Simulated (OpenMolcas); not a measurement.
# CH2Cl2 (dichloromethane) at RI-MP2/ANO-L-VTZP (RICD fitting)

Aim: the energy change on altering one bond length of CH2Cl2 (dichloromethane) at RI-MP2/ANO-L-VTZP (RICD fitting), from 2 runs. 

The results are computed with OpenMolcas 26.06.

## 1. Starting point

CH2Cl2: 5 atoms, total charge 0, spin state singlet. As SMILES, `ClCCl`. Geometry: relaxed at GFN2-xTB.

Bond lengths: Cl1–C2 1.772 Å, C2–Cl3 1.771 Å, C2–H4 1.088 Å, C2–H5 1.089 Å. Angles: Cl1–C2–Cl3 111.2°, Cl1–C2–H4 108.4°, Cl1–C2–H5 108.4°, Cl3–C2–H4 108.5°, Cl3–C2–H5 108.4°, H4–C2–H5 111.9°.

## 2. A single-point energy at RI-MP2/ANO-L-VTZP (RICD fitting)

File job.inp:

```
&gateway
 coord
 5
 bohr
 Cl     3.09187540    -0.61688220     0.48354312
 C     -0.20686832    -0.16829901     0.12729195
 Cl    -0.86689296     2.43608374    -1.86687934
 H     -1.00353906    -1.86194715    -0.72556035
 H     -1.01455616     0.21106351     1.98160461
 basis = ANO-L-VTZP
 group = NoSym
 ricd

&seward

&scf
 prorbitals = 0

&mbpt2
 frozen = 11
```

The run is started by

```sh
$ export MOLCAS_MEM=1860
$ pymolcas job.inp > job.log
```

Standard output:

```text
--- Start Module: gateway ---
[...]
--- Stop Module: gateway /rc=_RC_ALL_IS_WELL_ ---
[...]
      Basis functions          126
[...]
--- Start Module: scf ---
[...]
       Convergence after  11 Iterations
[...]
::    Total SCF energy                               -958.0858010453
[...]
      Total spin, S                                     0.0000000000
[...]
      Total electronic charge=   42.000000
      Total            charge=   -0.000000
[...]
      Dipole Moment (debye):
      Origin of the operator (angstrom)=    0.4620    0.3778   -0.2873
                   X= -1.2925E+00               Y= -1.0517E+00               Z=  7.9955E-01           Total=  1.8482E+00
      Quadrupole Moment (debye*angstrom):
[...]
--- Stop Module: scf /rc=_RC_ALL_IS_WELL_ ---
[...]
--- Start Module: mbpt2 ---
[...]
WARNING!
Default frozen orbitals as non valence orbitals is overwritten by user input.
Default values:  11
[...]
       Reference weight ( Cref**2 )         =        0.83500
::    Total MBPT2 energy                             -958.6346578981
[...]
--- Stop Module: mbpt2 /rc=_RC_ALL_IS_WELL_ ---
[...]
```

Wall time 22 s (1 thread of AMD EPYC 7R43 (Zen 3), shared host); peak memory 0.097 GiB.

## 3. The distorted shape

File job.input:

```
&GATEWAY
Coord
5
bohr
Cl     3.29102608    -0.19350796     0.69673824
C     -0.00771764     0.25507523     0.34048707
Cl    -0.66774229     2.85945798    -1.65368421
H     -1.00353906    -1.86194715    -0.72556035
H     -0.81540548     0.63443775     2.19479973
Basis=ANO-L-VTZP
Group=NoSym
RICD
&SEWARD
&SCF
PrOrbitals=0
&MBPT2
Frozen=11
```

The run is started by

```sh
$ export MOLCAS_MEM=1860
$ pymolcas job.input > job.log
```

Standard output:

```text
--- Start Module: gateway ---
[...]
--- Stop Module: gateway /rc=_RC_ALL_IS_WELL_ ---
[...]
      Basis functions          126
[...]
--- Start Module: scf ---
[...]
       Convergence after  11 Iterations
[...]
::    Total SCF energy                               -958.0505687237
[...]
      Total spin, S                                     0.0000000000
[...]
      Total electronic charge=   42.000000
      Total            charge=   -0.000000
[...]
      Dipole Moment (debye):
      Origin of the operator (angstrom)=    0.5661    0.5991   -0.1758
                   X= -1.2004E+00               Y= -9.5774E-01               Z=  7.6702E-01           Total=  1.7166E+00
      Quadrupole Moment (debye*angstrom):
[...]
--- Stop Module: scf /rc=_RC_ALL_IS_WELL_ ---
[...]
--- Start Module: mbpt2 ---
[...]
WARNING!
Default frozen orbitals as non valence orbitals is overwritten by user input.
Default values:  11
[...]
       Reference weight ( Cref**2 )         =        0.83036
::    Total MBPT2 energy                             -958.6041630387
[...]
--- Stop Module: mbpt2 /rc=_RC_ALL_IS_WELL_ ---
[...]
```

It took 35 s on 1 thread of AMD EPYC 7R43 (Zen 3), shared host; peak memory 0.092 GiB.

## 4. Results

Level: RI-MP2/ANO-L-VTZP (RICD fitting), 11 core orbitals frozen.

| quantity | value |
| --- | --- |
| first shape: total energy | -958.63466 Eh |
| first shape: dipole moment (mean-field density) | 1.85 D |
| first shape: HOMO energy (Hartree–Fock orbitals) | -12.15 eV |
| first shape: LUMO energy (Hartree–Fock orbitals) | 1.25 eV |
| first shape: HOMO–LUMO gap (Hartree–Fock orbitals) | 13.40 eV |
| first shape: correlation energy (11 core orbitals frozen) | -548.9 mEh |
| distorted shape: total energy | -958.60416 Eh |
| distorted shape: dipole moment (mean-field density) | 1.72 D |
| distorted shape: HOMO energy (Hartree–Fock orbitals) | -11.85 eV |
| distorted shape: LUMO energy (Hartree–Fock orbitals) | 1.20 eV |
| distorted shape: HOMO–LUMO gap (Hartree–Fock orbitals) | 13.05 eV |
| distorted shape: correlation energy (11 core orbitals frozen) | -553.6 mEh |
| energy change with the C2–H4 bond stretched from 1.088 to 1.361 Å | 0.830 eV |

**Reading.** With the C2–H4 bond stretched from 1.088 to 1.361 Å the energy rises by 0.83 eV (80.1 kJ/mol). The first shape isn't relaxed at this level, so the change isn't measured from a minimum. Mulliken charges (first shape) of the mean-field density run from -0.51 on C2 to +0.34 on H4.
